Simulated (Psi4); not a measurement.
# HOF (hypofluorous acid): MP3/aug-cc-pVTZ

Aim: the vertical singlet–triplet gap of HOF (hypofluorous acid) at MP3/aug-cc-pVTZ, from 2 runs. 

The results are computed with Psi4 1.11.

1 further run of the same task is left out (set aside as unsound or not needed).

## Step 1: The structure to begin with

HOF has 3 atoms, charge 0, and is taken as a singlet. As SMILES, `OF`. The shape is that of a PBE0-D4/def2-TZVP optimisation.

Bond lengths: O1–F2 1.406 Å, O1–H3 0.969 Å. Angles: F2–O1–H3 99.1°.

## Step 2: The energy at MP3/aug-cc-pVTZ

The input, job.inp:

```
memory 2.2 GB

molecule {
  0 1
  O      0.430590    -0.210340     0.216330
  F     -0.221910     1.014620    -0.010980
  H     -0.208690    -0.804280    -0.205350
  symmetry c1
  no_reorient
  no_com
}

set reference rhf
set puream true
set e_convergence 1e-09
set d_convergence 1e-08
set scf_type pk
set num_frozen_docc 2
set mp_type conv

energy("mp3/aug-cc-pVTZ")
print_variables()
```

Run with:

```sh
$ psi4 -i job.inp -o job.out -n 1
```

job.out:

```text
[...]
  Running in c1 symmetry.
[...]
  Nuclear repulsion =   34.062701107921036
[...]
  Multiplicity = 1
[...]
  Nalpha       = 9
  Nbeta        = 9
[...]
    Number of basis functions: 115
[...]
   @RHF iter   1:  -174.78021488495594   -6.97274e-01   2.40209e-03 DIIS/ADIIS
[...]
   @RHF iter  12:  -174.80941432735375   -2.75691e-12   4.40730e-09 DIIS
[...]
    Orbital Energies [Eh]
    ---------------------
    Doubly Occupied:
       1A    -26.350539     2A    -20.693256     3A     -1.658695
       4A     -1.313583     5A     -0.783497     6A     -0.729944
       7A     -0.694617     8A     -0.605396     9A     -0.541527
[...]
  @RHF Final Energy:  -174.80941432735375
   => Energetics <=
    Nuclear Repulsion Energy =             34.0627011079210362
    One-Electron Energy =                -311.0021227347938293
    Two-Electron Energy =                 102.1300072995190220
    Total Energy =                       -174.8094143273537497
[...]
 Multipole Moments:
 ------------------------------------------------------------------------------------
     Multipole            Electronic (a.u.)      Nuclear  (a.u.)        Total (a.u.)
 ------------------------------------------------------------------------------------
 L = 1.  Multiply by 2.5417464519 to convert [e a0] to [Debye]
 Dipole X            :         -2.6703825            2.3410683           -0.3293142
 Dipole Y            :        -13.2758359           12.5564364           -0.7193995
 Dipole Z            :         -2.9587122            2.6956376           -0.2630746
 Magnitude           :                                                    0.8337815
[...]
	SCS-MP2 Total Energy (a.u.)        :  -175.31749120270041
	SOS-MP2 Total Energy (a.u.)        :  -175.31302904076409
[...]
	SOS-PI-MP2 Total Energy (a.u.)     :  -175.35176863410337
[...]
	MP2 Total Energy (a.u.)            :  -175.32641552657304
[...]
	SCS-MP3 Total Energy (a.u.)        :  -175.31745188441016
[...]
	MP3 Total Energy (a.u.)            :  -175.32625825341205
[...]
```

It took 15 s on 1 thread of Intel Xeon Platinum 8488C (Sapphire Rapids), shared host; peak memory 2.1 GiB.

## Step 3: The triplet at the same level

The input, input.in:

```
memory 2200 mb

molecule {
  0 3
  O
  F 1 1.406397
  H 1 0.969153 2 99.05738
  symmetry c1
}

set {
  basis           aug-cc-pVTZ
  reference       uhf
  puream          true
  e_convergence   1e-09
  d_convergence   1e-08
  scf_type        pk
  num_frozen_docc 2
  maxiter         100
  mp_type         conv
}

energy('mp3')
print_variables()
```

Run with:

```sh
$ psi4 -i input.in -o input.out -n 1
```

input.out:

```text
[...]
  Running in c1 symmetry.
[...]
  Nuclear repulsion =   34.062705558208670
[...]
  Multiplicity = 3
[...]
  Nalpha       = 10
  Nbeta        = 8
[...]
    Number of basis functions: 115
[...]
   @UHF iter   1:  -174.63721843939788   -5.54277e-01   2.56071e-03 ADIIS/DIIS
[...]
   @UHF iter  16:  -174.69317780752769   -6.76437e-12   6.70486e-09 DIIS
[...]
   @S^2 Observed:                2.027568860E+00
[...]
    Orbital Energies [Eh]
    ---------------------
    Alpha Occupied:
       1A    -26.276457     2A    -20.732076     3A     -1.702217
       4A     -1.419581     5A     -0.872134     6A     -0.791902
       7A     -0.787760     8A     -0.611746     9A     -0.605202
      10A     -0.418404
    Alpha Virtual:
      11A      0.025339    12A      0.123111    13A      0.125899
      14A      0.144064    15A      0.171098    16A      0.219975
      17A      0.245539    18A      0.250110    19A      0.259526
      20A      0.272711    21A      0.332963    22A      0.400607
      23A      0.428297    24A      0.617454    25A      0.687007
[...]
  @UHF Final Energy:  -174.69317780752769
   => Energetics <=
    Nuclear Repulsion Energy =             34.0627055582086697
    One-Electron Energy =                -311.2029271310232730
    Two-Electron Energy =                 102.4470437652869066
    Total Energy =                       -174.6931778075276895
  UHF NO Occupations:
  HONO-2 :    8  A 1.9955812
  HONO-1 :    9  A 1.0000000
[...]
 Multipole Moments:
 ------------------------------------------------------------------------------------
     Multipole            Electronic (a.u.)      Nuclear  (a.u.)        Total (a.u.)
 ------------------------------------------------------------------------------------
 L = 1.  Multiply by 2.5417464519 to convert [e a0] to [Debye]
 Dipole X            :          0.1783698           -0.8972517           -0.7188820
 Dipole Y            :         -0.6384981            1.4689612            0.8304631
 Dipole Z            :         -0.0000000            0.0000000           -0.0000000
 Magnitude           :                                                    1.0983898
[...]
	SCS-MP2 Total Energy (a.u.)        :  -175.14742113737822
	SOS-MP2 Total Energy (a.u.)        :  -175.13955495339061
[...]
	SOS-PI-MP2 Total Energy (a.u.)     :  -175.17389165691853
[...]
	MP2 Total Energy (a.u.)            :  -175.16315350535342
[...]
	SCS-MP3 Total Energy (a.u.)        :  -175.14947694331195
[...]
	MP3 Total Energy (a.u.)            :  -175.17137672908834
[...]
```

Wall time 34 s (1 thread of Intel Xeon Platinum 8488C (Sapphire Rapids), shared host); peak memory 2.2 GiB.

## Step 4: Results

At MP3/aug-cc-pVTZ, 2 core orbitals frozen:

| quantity | value |
| --- | --- |
| singlet: total energy | -175.32626 Eh |
| singlet: HOMO energy (Hartree–Fock orbitals) | -14.74 eV |
| singlet: LUMO energy (Hartree–Fock orbitals) | 0.79 eV |
| singlet: HOMO–LUMO gap (Hartree–Fock orbitals) | 15.53 eV |
| singlet: correlation energy (2 core orbitals frozen) | -516.8 mEh |
| triplet: total energy | -175.17138 Eh |
| triplet: HOMO energy (Hartree–Fock orbitals) (highest over α and β) | -11.39 eV |
| triplet: LUMO energy (Hartree–Fock orbitals) (lowest over α and β) | 0.69 eV |
| triplet: correlation energy (2 core orbitals frozen) | -478.2 mEh |
| triplet: ⟨S²⟩ of the reference determinant | 2.028 |
| vertical energy of the triplet above the singlet | 4.215 eV |

**Reading.** At this shape the triplet lies 4.21 eV (97 kcal/mol) above the singlet.
